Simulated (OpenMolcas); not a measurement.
# A workflow on C3H3N (Z-propargylimine)

We compute a series of 8 runs (UHF/def2-SVPD, CASSCF(8,8)/def2-SVPD, CASPT2(8,8)/def2-SVPD, CASPT2[IPEA 0](8,8)/def2-SVPD, SC-NEVPT2(8,8)/def2-SVPD, PC-NEVPT2(8,8)/def2-SVPD, MC-PDFT[tPBE](8,8)/def2-SVPD, MC-PDFT[ftPBE](8,8)/def2-SVPD) of C3H3N (Z-propargylimine). 

The results are computed with OpenMolcas 26.06.

### Step 1. The molecule

C3H3N: 7 atoms, total charge 0, spin state singlet. SMILES: `[H]/N=C\C#C`. The C3–H6 distance was set to 2.402 Å, away from the relaxed value. At this shape a bond of the SMILES string is far longer than usual.

Bond lengths: N2–C3 1.269 Å, C3–C4 1.430 Å, C4–C5 1.202 Å, H1–N2 1.021 Å, C5–H7 1.065 Å. Angles: N2–C3–C4 126.0°, C3–C4–C5 179.5°, H1–N2–C3 110.5°, C4–C5–H7 179.6°.

### Step 2. A single-point energy at UHF/def2-SVPD (run 1)

coord.xyz reads:

```xyz
7

H     -0.588291    -2.716484    -0.551628
N     -0.059401    -2.209734     0.160032
C     -0.110861    -0.960154    -0.054138
C     -0.801921    -0.318574    -1.129438
C     -1.379641     0.230066    -2.029768
H      1.046470     0.497080     1.464630
H     -1.893971     0.708676    -2.830188
```

step1.input reads:

```
&GATEWAY
 BASLIB = $CurrDir
 COORD = coord.xyz
 BASIS = def2-SVPD
 GROUP = NoSym

&SEWARD

&SCF
 UHF
 SCRAMBLE = 0.25
 PRORBITALS = 0
```

The basis set def2-SVPD is read from a file made from the Basis Set Exchange's data (not shown).

On the command line:

```sh
export MOLCAS_MEM=1860
pymolcas step1.input > step1.log
```

Log, cut to the lines that bear on the results:

```text
--- Start Module: gateway ---
[...]
--- Stop Module: gateway /rc=_RC_ALL_IS_WELL_ ---
--- Start Module: seward ---
[...]
      Basis functions          104
--- Stop Module: seward /rc=_RC_ALL_IS_WELL_ ---
[...]
--- Start Module: scf ---
[...]
       Convergence after  37 Iterations
[...]
::    Total SCF energy                               -169.4533735310
[...]
      Total spin, S                                     0.7799905972
[...]
      Total electronic charge=   28.000000
      Total            charge=   -0.000000
[...]
      Dipole Moment (debye):
      Origin of the operator (angstrom)=   -0.5618   -0.8496   -0.7214
                   X= -1.4246E+00               Y=  7.6695E-01               Z= -2.1548E+00           Total=  2.6946E+00
      Quadrupole Moment (debye*angstrom):
[...]
--- Stop Module: scf /rc=_RC_ALL_IS_WELL_ ---
[...]
```

Run time: 23 s. Hardware: 1 thread of Arm Neoverse V1, shared host; peak memory 0.59 GiB.

### Step 3. A single-point energy at CASSCF(8,8)/def2-SVPD (run 2)

coord.xyz is that of step 2.

step2.inp reads:

```
>>> EXPORT MOLCAS_PRINT=2
&GATEWAY
BasLib=$CurrDir
Coord=coord.xyz
Basis=def2-SVPD
Group=NoSym
&SEWARD
&RASSCF
FileOrb=$CurrDir/step1.UnaOrb
Spin=1
Nactel=8 0 0
Inactive=10
Ras2=8
OrbListing=Few
OrbAppear=Compact
```

The basis set def2-SVPD is read from a file made from the Basis Set Exchange's data (not shown).

On the command line:

```sh
export MOLCAS_MEM=1860
pymolcas step2.inp > step2.log
```

Log, cut to the lines that bear on the results:

```text
--- Start Module: gateway ---
[...]
--- Stop Module: gateway /rc=_RC_ALL_IS_WELL_ ---
--- Start Module: seward ---
[...]
      Basis functions          104
--- Stop Module: seward /rc=_RC_ALL_IS_WELL_ ---
[...]
--- Start Module: rasscf ---
[...]
      Number of active orbitals                  8
[...]
      Spin quantum number                      0.0
[...]
      Active orbitals                            8
[...]
      Number of CSFs                          1764
[...]
      Number of root(s) required                 1
[...]
      Convergence after 15 iterations
[...]
      printout of CI-coefficients larger than  0.05 for root  1
      energy=    -169.559618
      conf/sym  11111111     Coeff  Weight
             1  22220000   0.83999 0.70558
            18  22202000  -0.42725 0.18254
            29  22udud00   0.06783 0.00460
            60  22020200  -0.16408 0.02692
            65  22020u0d  -0.05280 0.00279
            85  u2d20u0d   0.07581 0.00575
[...]
      Natural orbitals and occupation numbers for root  1
      sym 1:   1.942025   1.939164   1.896744   1.581897   0.419465   0.109738   0.059433   0.051534
      ************************************************************************************************************************
      *                                                    Final results                                                     *
[...]
::    RASSCF root number  1 Total energy:   -169.55961832
[...]
      Total electronic charge=   28.000000
      Total            charge=   -0.000000
[...]
      Dipole Moment (debye):
      Origin of the operator (angstrom)=   -0.5618   -0.8496   -0.7214
                   X= -1.4616E+00               Y=  7.1521E-01               Z= -2.2026E+00           Total=  2.7385E+00
      Quadrupole Moment (debye*angstrom):
[...]
--- Stop Module: rasscf /rc=_RC_ALL_IS_WELL_ ---
[...]
```

Wall time 15 s (1 thread of Arm Neoverse V1, shared host); peak memory 0.59 GiB.

### Step 4. A single-point energy at CASPT2(8,8)/def2-SVPD (run 3)

coord.xyz is that of step 3.

step3.input reads:

```
&GATEWAY
  BasLib = $CurrDir
  Coord = coord.xyz
  Basis = def2-SVPD
  Group = NoSym

&SEWARD

&RASSCF
  FileOrb = $CurrDir/step2.RasOrb
  Spin = 1
  Nactel = 8 0 0
  Inactive = 10
  Ras2 = 8
  OrbListing = Few
  OrbAppear = Compact

&CASPT2
  IPEA = 0.25
  Imaginary = 0.1
  Frozen = 4
```

The basis set def2-SVPD is read from a file made from the Basis Set Exchange's data (not shown).

On the command line:

```sh
export MOLCAS_MEM=1860
pymolcas step3.input > step3.log
```

Log, cut to the lines that bear on the results:

```text
--- Start Module: gateway ---
[...]
--- Stop Module: gateway /rc=_RC_ALL_IS_WELL_ ---
[...]
      Basis functions          104
[...]
--- Start Module: rasscf ---
[...]
      Number of active orbitals                  8
[...]
      Spin quantum number                      0.0
[...]
      Active orbitals                            8
[...]
      Number of CSFs                          1764
[...]
      Number of root(s) required                 1
[...]
      Convergence after  7 iterations
[...]
      printout of CI-coefficients larger than  0.05 for root  1
      energy=    -169.559618
      conf/sym  11111111     Coeff  Weight
             1  22220000   0.83999 0.70558
            18  22202000  -0.42725 0.18255
            29  22udud00   0.06782 0.00460
            60  22020200  -0.16409 0.02692
            65  22020u0d  -0.05279 0.00279
            85  u2d20u0d   0.07582 0.00575
[...]
      Natural orbitals and occupation numbers for root  1
      sym 1:   1.942024   1.939163   1.896738   1.581889   0.419471   0.109744   0.059436   0.051534
      ************************************************************************************************************************
      *                                                    Final results                                                     *
[...]
::    RASSCF root number  1 Total energy:   -169.55961832
[...]
      Total electronic charge=   28.000000
      Total            charge=   -0.000000
[...]
      Dipole Moment (debye):
      Origin of the operator (angstrom)=   -0.5618   -0.8496   -0.7214
                   X= -1.4615E+00               Y=  7.1507E-01               Z= -2.2026E+00           Total=  2.7384E+00
      Quadrupole Moment (debye*angstrom):
[...]
--- Stop Module: rasscf /rc=_RC_ALL_IS_WELL_ ---
[...]
--- Start Module: caspt2 ---
[...]
 ###    WARNING: User changed nr of frozen orbitals.                         ###
 ###############################################################################
[...]
      E2 (Variational):          -0.4399846541
      Total energy:            -169.9996029779
[...]
      Reference weight:           0.86914
[...]
::    CASPT2 Root  1     Total energy:   -169.99960298
[...]
--- Stop Module: caspt2 /rc=_RC_ALL_IS_WELL_ ---
[...]
```

Run time: 15 s. Hardware: 1 thread of Arm Neoverse V1, shared host; peak memory 0.59 GiB.

Runs 4 to 7 aren't shown in full; the table further down has their settings and results.

### Step 5. The energy at MC-PDFT[ftPBE](8,8)/def2-SVPD (run 8)

coord.xyz is that of step 4.

step8.input reads:

```
>>> EXPORT MOLCAS_PRINT=2
&GATEWAY
BASLIB=$CurrDir
COORD=coord.xyz
BASIS=def2-SVPD
GROUP=NoSym
&SEWARD
&RASSCF
FILEORB=$CurrDir/step2.RasOrb
SPIN=1
NACTEL=8 0 0
INACTIVE=10
RAS2=8
ORBLISTING=Few
ORBAPPEAR=Compact
&MCPDFT
KSDFT=FT:PBE
```

The basis set def2-SVPD is read from a file made from the Basis Set Exchange's data (not shown).

On the command line:

```sh
export MOLCAS_MEM=1860
pymolcas step8.input > step8.log
```

Log, cut to the lines that bear on the results:

```text
--- Start Module: gateway ---
[...]
--- Stop Module: gateway /rc=_RC_ALL_IS_WELL_ ---
[...]
      Basis functions          104
[...]
--- Start Module: rasscf ---
[...]
      Number of active orbitals                  8
[...]
      Spin quantum number                      0.0
[...]
      Active orbitals                            8
[...]
      Number of CSFs                          1764
[...]
      Number of root(s) required                 1
[...]
      Convergence after  7 iterations
[...]
      printout of CI-coefficients larger than  0.05 for root  1
      energy=    -169.559618
      conf/sym  11111111     Coeff  Weight
             1  22220000   0.83999 0.70558
            18  22202000  -0.42725 0.18255
            29  22udud00   0.06782 0.00460
            60  22020200  -0.16409 0.02692
            65  22020u0d  -0.05279 0.00279
            85  u2d20u0d   0.07582 0.00575
[...]
      Natural orbitals and occupation numbers for root  1
      sym 1:   1.942024   1.939163   1.896738   1.581889   0.419471   0.109744   0.059436   0.051534
      ************************************************************************************************************************
      *                                                    Final results                                                     *
[...]
::    RASSCF root number  1 Total energy:   -169.55961832
[...]
      Total electronic charge=   28.000000
      Total            charge=   -0.000000
[...]
      Dipole Moment (debye):
      Origin of the operator (angstrom)=   -0.5618   -0.8496   -0.7214
                   X= -1.4615E+00               Y=  7.1507E-01               Z= -2.2026E+00           Total=  2.7384E+00
      Quadrupole Moment (debye*angstrom):
[...]
--- Stop Module: rasscf /rc=_RC_ALL_IS_WELL_ ---
[...]
--- Start Module: mcpdft ---
[...]
 ###    WARNING: Deprecation warning: KSDF should be replaced                ###
 ###    with FUNC keyword                                                    ###
 ###############################################################################
[...]
::    MCPDFT root number  1 Total energy:   -170.32028053
--- Stop Module: mcpdft /rc=_RC_ALL_IS_WELL_ ---
[...]
```

Wall time 13 s (1 thread of Arm Neoverse V1, shared host); peak memory 0.59 GiB.

### Step 6. Overview of the runs

```tsv
run	level	scramble	active rule	energy (Eh)	dipole moment (D) of the reference	wall time
1	UHF/def2-SVPD	0.25	–	-169.453374	2.69	23 s
2	CASSCF(8,8)/def2-SVPD	–	uhf natural orbitals	-169.559618	2.74	15 s
3	CASPT2(8,8)/def2-SVPD	–	uhf natural orbitals	-169.999603	2.74	15 s
4	CASPT2[IPEA 0](8,8)/def2-SVPD	–	uhf natural orbitals	-170.005043	2.74	15 s
5	SC-NEVPT2(8,8)/def2-SVPD	–	uhf natural orbitals	-169.993599	2.74	14 s
6	PC-NEVPT2(8,8)/def2-SVPD	–	uhf natural orbitals	-169.995122	2.74	14 s
7	MC-PDFT[tPBE](8,8)/def2-SVPD	–	uhf natural orbitals	-170.249526	2.74	13 s
8	MC-PDFT[ftPBE](8,8)/def2-SVPD	–	uhf natural orbitals	-170.320281	2.74	13 s
```

### Step 7. Results

```
                                                            quantity          value
                  run 8, MC-PDFT[ftPBE](8,8)/def2-SVPD: total energy  -170.32028 Eh
run 8, MC-PDFT[ftPBE](8,8)/def2-SVPD: dipole moment (CASSCF density)         2.74 D
```

What this shows: Below the UHF energy at the same shape and in the same basis (def2-SVPD): CASSCF(8,8) -106.2 mEh; CASPT2(8,8) -546.2 mEh; CASPT2[IPEA 0](8,8) -551.7 mEh; SC-NEVPT2(8,8) -540.2 mEh; PC-NEVPT2(8,8) -541.7 mEh. Active-space methods hold only the correlation inside their space unless a perturbation or CI step follows. Spin contamination of the reference: run 1 ⟨S²⟩ = 1.39. Where it is this large, the reference is a mixture of spin states, and values that rest on it are in doubt. All runs together took 2 min, the longest 23 s.
